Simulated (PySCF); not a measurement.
What does the GFN2-xTB structure of InChI=1S/C4H3N/c1-3-4-5-2/h1H,4H2 look like in three dimensions?

```
atom  x, y, z in Å
C1     2.583    0.069    0.377
N2     1.498   -0.317    0.231
C3     0.177   -0.767    0.054
C4    -0.735    0.355   -0.091
C5    -1.450    1.306   -0.208
H6    -0.107   -1.368    0.927
H7     0.140   -1.395   -0.845
H8    -2.096    2.126   -0.314
```

Orientation and origin are arbitrary. Atoms count from 1 in this order. The 5 heavy atoms lie in one plane (0.000 Å rms). The 2 C–N bonds span 1.161 Å (C1≡N2, drawn triple) to 1.406 Å (N2–C3, drawn single), a spread of 0.245 Å. The C–C distances run from 1.196 Å (C4≡C5, drawn triple) to 1.453 Å (C3–C4, drawn single), a spread of 0.257 Å.

Bonds between heavy atoms (Å): C1≡N2 1.161, N2–C3 1.406, C3–C4 1.453, C4≡C5 1.196.

Structure optimised with GFN2-xTB, isolated species.

Point group: Cs (every atom within 0.08 Å of its image). No frequency check.

All values are computed, not measured.

Cost: the TDDFT CAM-B3LYP/def2-SVPD run behind this (8 atoms in its input) needed 7.7 s of wall time on one thread (processor not recorded).
